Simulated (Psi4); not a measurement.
**PBE0/6-31G(d) (spherical functions) run of C2HCl3 (SMILES ClC=C(Cl)Cl)**

What is the vertical ionisation energy of C2HCl3 at PBE0/6-31G* (spherical functions)? 

The results are computed with Psi4 1.11.

## (1) The molecule

C2HCl3: 6 atoms, total charge 0, spin state singlet. As SMILES, `ClC=C(Cl)Cl`. The coordinates come from a PBE0-D4/def2-TZVP relaxation.

Bond lengths: Cl1–C2 1.701 Å, C2–C3 1.329 Å, C3–Cl4 1.702 Å, C3–Cl5 1.714 Å, C2–H6 1.081 Å. Angles: Cl1–C2–C3 123.8°, C2–C3–Cl4 124.1°, C2–C3–Cl5 120.1°, Cl4–C3–Cl5 115.8°, Cl1–C2–H6 115.6°, C3–C2–H6 120.6°.

## (2) Energy and forces at PBE0/6-31G(d) (spherical functions)

job.inp

```
memory 2200 MB

molecule molecule1 {
  0 1
  Cl
  C 1 1.701383
  C 2 1.329033 1 123.84581
  Cl 3 1.701881 2 124.09636 1 -0.00679
  Cl 3 1.713583 2 120.08406 1 179.99304
  H 2 1.080767 3 120.55577 4 179.99209
  symmetry c1
}

set {
  basis 6-31G*
  reference rks
  puream true
  e_convergence 1e-09
  d_convergence 1e-08
  scf_type pk
  dft_radial_points 99
  dft_spherical_points 590
}

e, wfn = gradient("pbe0", return_wfn=True)
oeprop(wfn, "LOWDIN_CHARGES", "MULLIKEN_CHARGES", "DIPOLE")
```

Run with:

```sh
$ psi4 -n 1 job.inp job.out
```

job.out:

```text
Psi4 1.11 release

gradient() will perform analytic gradient computation.

   => Loading Basis Set <=

    Name: 6-31G*
    Role: ORBITAL
    Keyword: BASIS

         ---------------------------------------------------------
                                   SCF
                              RKS Reference
                        1 Threads,   2098 MiB Core
         ---------------------------------------------------------

  ==> Geometry <==

    Molecular point group: c1
    Full point group: C1

    Geometry (in Angstrom), charge = 0, multiplicity = 1:

       Center              X                  Y                   Z               Mass
    ------------   -----------------  -----------------  -----------------  -----------------
         CL          -0.000003385265     1.082922061947    -2.002121939850    34.968852682000
         C           -0.000003385265     1.082922061947    -0.300738939850    12.000000000000
         C           -0.000003385265    -0.020892242632     0.439479065940    12.000000000000
         CL          -0.000170400847    -1.598204538895    -0.199649113944    34.968852682000
         CL           0.000176731398     0.091532101973     2.149370124513    34.968852682000
         H           -0.000021578024     2.057605773188     0.166218200580     1.007825032230

  Running in c1 symmetry.

  Rotational constants: A =      0.13187  B =      0.05145  C =      0.03701 [cm^-1]
  Rotational constants: A =   3953.40383  B =   1542.30424  C =   1109.47514 [MHz]
  Nuclear repulsion =  319.881900145087911

  Charge       = 0
  Multiplicity = 1
  Electrons    = 64
  Nalpha       = 32
  Nbeta        = 32

  ==> Algorithm <==

  SCF Algorithm Type is PK.
  DIIS enabled.
  MOM disabled.
  Fractional occupation disabled.
  Guess Type is SAD.
  Energy threshold   = 1.00e-09
  Density threshold  = 1.00e-08
  Integral threshold = 1.00e-12

  ==> Primary Basis <==

  Basis Set: 6-31G*
    Blend: 6-31G*
    Number of shells: 38
    Number of basis functions: 84
    Number of Cartesian functions: 89
    Spherical Harmonics?: true
    Max angular momentum: 2

  ==> DFT Potential <==

   => LibXC <=

    Version 7.1.2

   => Composite Functional: PBE0 <=

    PBE0 Hyb-GGA Exchange-Correlation Functional

    Deriv               =              1
    GGA                 =           TRUE
    Meta                =          FALSE

    Exchange Hybrid     =           TRUE
    MP2 Hybrid          =          FALSE

   => Exchange Functionals <=

    0.7500   Perdew, Burke & Ernzerhof

   => Exact (HF) Exchange <=

    0.2500               HF

   => Correlation Functionals <=

    1.0000   Perdew, Burke & Ernzerhof

   => LibXC Density Thresholds  <==

    XC_HYB_GGA_XC_PBEH:  1.00E-15

   => Molecular Quadrature <=

    Radial Scheme          =       TREUTLER
    Pruning Scheme         =           NONE
    Nuclear Scheme         =       TREUTLER

    Blocking Scheme        =         OCTREE
    BS radius alpha        =              1
    Pruning alpha          =              1
    Radial Points          =             99
    Spherical Points       =            590
    Total Points           =         319871
    Total Blocks           =           2420
    Max Points             =            256
    Max Functions          =             80
    Weights Tolerance      =       1.00E-15

  ==> Integral Setup <==

  Using in-core PK algorithm.
   Calculation information:
      Number of atoms:                   6
      Number of AO shells:              38
      Number of primitives:            115
      Number of atomic orbitals:        89
      Number of basis functions:        84

      Integral cutoff                 1.00e-12
      Number of threads:                 1

  Performing in-core PK
  Using 12748470 doubles for integral storage.
  We computed 232024 shell quartets total.
  Whereas there are 274911 unique shell quartets.

  ==> DiskJK: Disk-Based J/K Matrices <==

    J tasked:                  Yes
    K tasked:                  Yes
    wK tasked:                  No
    Memory [MiB]:              957
    Schwarz Cutoff:          1E-12

  Cached 100.0% of DFT collocation blocks in 0.602 [GiB].

  Minimum eigenvalue in the overlap matrix is 4.6849604856E-03.
  Reciprocal condition number of the overlap matrix is 1.0328086858E-03.
    Using symmetric orthogonalization.

  ==> Pre-Iterations <==

  SCF Guess: Superposition of Atomic Densities via on-the-fly atomic UHF (no occupation information).

   -------------------------
    Irrep   Nso     Nmo
   -------------------------
     A         84      84
   -------------------------
    Total      84      84
   -------------------------

  ==> Iterations <==

                        Total Energy        Delta E     RMS |[F,P]|

   @RKS iter SAD: -1456.85775653825340   -1.45686e+03   0.00000e+00
   @RKS iter   1: -1456.69776659526178    1.59990e-01   4.45594e-03 DIIS/ADIIS
   @RKS iter   2: -1456.66646427351952    3.13023e-02   5.21401e-03 DIIS/ADIIS
   @RKS iter   3: -1456.77083026156879   -1.04366e-01   9.80150e-04 DIIS/ADIIS
   @RKS iter   4: -1456.77440706400489   -3.57680e-03   2.54724e-04 DIIS/ADIIS
   @RKS iter   5: -1456.77458176634104   -1.74702e-04   1.33239e-04 DIIS/ADIIS
   @RKS iter   6: -1456.77464533908483   -6.35727e-05   1.29026e-05 DIIS
   @RKS iter   7: -1456.77464594926528   -6.10180e-07   2.43977e-06 DIIS
   @RKS iter   8: -1456.77464597076892   -2.15036e-08   8.62285e-07 DIIS
   @RKS iter   9: -1456.77464597377093   -3.00201e-09   1.84888e-07 DIIS
   @RKS iter  10: -1456.77464597391236   -1.41426e-10   2.98087e-08 DIIS
   @RKS iter  11: -1456.77464597391963   -7.27596e-12   6.58070e-09 DIIS
  Energy and wave function converged.

  ==> Post-Iterations <==

   Electrons on quadrature grid:
      Ntotal   =   63.9999999684 ; deviation = -3.163e-08

    Orbital Energies [Eh]
    ---------------------

    Doubly Occupied:

       1A   -101.732240     2A   -101.732092     3A   -101.726091
       4A    -10.364709     5A    -10.314730     6A     -9.562959
       7A     -9.562755     8A     -9.556720     9A     -7.298670
      10A     -7.298433    11A     -7.292186    12A     -7.288220
      13A     -7.288202    14A     -7.288098    15A     -7.287731
      16A     -7.282401    17A     -7.281738    18A     -0.977242
      19A     -0.913811    20A     -0.879972    21A     -0.761943
      22A     -0.600388    23A     -0.533629    24A     -0.512959
      25A     -0.451938    26A     -0.447224    27A     -0.381557
      28A     -0.370989    29A     -0.357294    30A     -0.350748
      31A     -0.335126    32A     -0.267971

    Virtual:

      33A     -0.020746    34A      0.006499    35A      0.014211
      36A      0.077315    37A      0.179150    38A      0.265016
      39A      0.305211    40A      0.351215    41A      0.401220
      42A      0.414252    43A      0.414833    44A      0.422465
      45A      0.440863    46A      0.449744    47A      0.453732
      48A      0.473481    49A      0.493635    50A      0.505501
      51A      0.561700    52A      0.563029    53A      0.619982
      54A      0.677268    55A      0.765211    56A      0.776980
      57A      0.816607    58A      0.829136    59A      0.831839
      60A      0.854658    61A      0.854974    62A      0.856149
      63A      0.865731    64A      0.886283    65A      0.891123
      66A      0.934799    67A      0.995833    68A      1.046455
      69A      1.065403    70A      1.082590    71A      1.141979
      72A      1.166307    73A      1.283956    74A      1.386974
      75A      1.456985    76A      1.612636    77A      1.892274
      78A      1.940898    79A      1.979810    80A      2.058719
      81A      2.299481    82A      2.319460    83A      2.626390
      84A      2.684240

    Final Occupation by Irrep:
              A
    DOCC [    32 ]
    NA   [    32 ]
    NB   [    32 ]

  @RKS Final Energy: -1456.77464597391963

   => Energetics <=

    Nuclear Repulsion Energy =            319.8819001450879114
    One-Electron Energy =               -2645.6754450435796571
    Two-Electron Energy =                 941.1412808354519939
    DFT Exchange-Correlation Energy =     -72.1223819108800228
    Empirical Dispersion Energy =           0.0000000000000000
    VV10 Nonlocal Energy =                  0.0000000000000000
    Total Energy =                      -1456.7746459739196325

Computation Completed

Properties will be evaluated at   0.000000,   0.000000,   0.000000 [a0]

Properties computed using the SCF density matrix

 Multipole Moments:

 ------------------------------------------------------------------------------------
     Multipole            Electronic (a.u.)      Nuclear  (a.u.)        Total (a.u.)
 ------------------------------------------------------------------------------------

 L = 1.  Multiply by 2.5417464519 to convert [e a0] to [Debye]
 Dipole X            :          0.0000100           -0.0000229           -0.0000129
 Dipole Y            :         -1.9723955            2.3168577            0.3444622
 Dipole Z            :         -0.0727936            0.2037940            0.1310005
 Magnitude           :                                                    0.3685313

 ------------------------------------------------------------------------------------

	total time  =          6 seconds =       0.10 minutes

         ------------------------------------------------------------
                                   SCF GRAD
         ------------------------------------------------------------

  ==> Geometry <==

    Molecular point group: c1
    Full point group: C1

    Geometry (in Angstrom), charge = 0, multiplicity = 1:

       Center              X                  Y                   Z               Mass
    ------------   -----------------  -----------------  -----------------  -----------------
         CL          -0.000003385265     1.082922061947    -2.002121939850    34.968852682000
         C           -0.000003385265     1.082922061947    -0.300738939850    12.000000000000
         C           -0.000003385265    -0.020892242632     0.439479065940    12.000000000000
         CL          -0.000170400847    -1.598204538895    -0.199649113944    34.968852682000
         CL           0.000176731398     0.091532101973     2.149370124513    34.968852682000
         H           -0.000021578024     2.057605773188     0.166218200580     1.007825032230

  Nuclear repulsion =  319.881900145087911

  ==> Basis Set <==

  Basis Set: 6-31G*
    Blend: 6-31G*
    Number of shells: 38
    Number of basis functions: 84
    Number of Cartesian functions: 89
    Spherical Harmonics?: true
    Max angular momentum: 2

  ==> DirectJKGrad: Integral-Direct SCF Gradients <==

    Gradient:                    1
    J tasked:                  Yes
    K tasked:                  Yes
    wK tasked:                  No
    Integrals threads:           1
    Schwarz Cutoff:          1E-12

  ==> DFT Potential <==

   => LibXC <=

    Version 7.1.2

   => Composite Functional: PBE0 <=

    PBE0 Hyb-GGA Exchange-Correlation Functional

    Deriv               =              1
    GGA                 =           TRUE
    Meta                =          FALSE

    Exchange Hybrid     =           TRUE
    MP2 Hybrid          =          FALSE

   => Exchange Functionals <=

    0.7500   Perdew, Burke & Ernzerhof

   => Exact (HF) Exchange <=

    0.2500               HF

   => Correlation Functionals <=

    1.0000   Perdew, Burke & Ernzerhof

   => LibXC Density Thresholds  <==

    XC_HYB_GGA_XC_PBEH:  1.00E-15

   => Molecular Quadrature <=

    Radial Scheme          =       TREUTLER
    Pruning Scheme         =           NONE
    Nuclear Scheme         =       TREUTLER

    Blocking Scheme        =         OCTREE
    BS radius alpha        =              1
    Pruning alpha          =              1
    Radial Points          =             99
    Spherical Points       =            590
    Total Points           =         319871
    Total Blocks           =           2420
    Max Points             =            256
    Max Functions          =             80
    Weights Tolerance      =       1.00E-15

  -Total Gradient:
     Atom            X                  Y                   Z
    ------   -----------------  -----------------  -----------------
       1        0.000002740351    -0.001074070335     0.005562925206
       2        0.000000795262    -0.005012129258     0.000841252272
       3        0.000000441105     0.002588991698    -0.002196028311
       4       -0.000001987854     0.006022505512     0.002239460715
       5        0.000002030844    -0.000643929497    -0.005982882694
       6       -0.000004021722    -0.001878366553    -0.000469216521

	total time  =          3 seconds =       0.05 minutes

Properties will be evaluated at   0.000000,   0.000000,   0.000000 [a0]
OEProp: No title given, name of density matrix used for the following properties is 'SCF density'

 Multipole Moments:

 ------------------------------------------------------------------------------------
     Multipole            Electronic (a.u.)      Nuclear  (a.u.)        Total (a.u.)
 ------------------------------------------------------------------------------------

 L = 1.  Multiply by 2.5417464519 to convert [e a0] to [Debye]
 Dipole X            :          0.0000100           -0.0000229           -0.0000129
 Dipole Y            :         -1.9723955            2.3168577            0.3444622
 Dipole Z            :         -0.0727936            0.2037940            0.1310005
 Magnitude           :                                                    0.3685313

 ------------------------------------------------------------------------------------
  Mulliken Charges: (a.u.)
   Center  Symbol    Alpha    Beta     Spin     Total
       1    CL     8.46973  8.46973  0.00000  0.06055
       2     C     3.13702  3.13702  0.00000 -0.27403
       3     C     3.11093  3.11093  0.00000 -0.22187
       4    CL     8.44836  8.44836  0.00000  0.10328
       5    CL     8.45964  8.45964  0.00000  0.08072
       6     H     0.37432  0.37432  0.00000  0.25135

   Total alpha = 32.00000, Total beta = 32.00000, Total charge =  0.00000

  Lowdin Charges: (a.u.)
   Center  Symbol    Alpha    Beta     Spin     Total
       1    CL     8.45015  8.45015  0.00000  0.09970
       2     C     3.13196  3.13196  0.00000 -0.26392
       3     C     3.11829  3.11829  0.00000 -0.23658
       4    CL     8.44030  8.44030  0.00000  0.11940
       5    CL     8.44829  8.44829  0.00000  0.10342
       6     H     0.41101  0.41101  0.00000  0.17797

  Total alpha = 32.00000, Total beta = 32.00000, Total charge =  0.00000

    Psi4 run time: 0:00:09.26
```

Wall time 9.9 s (1 thread of AMD EPYC 9R45 (Zen 5), shared host); peak memory 0.94 GiB.

(Continued in part 2 of 2.)
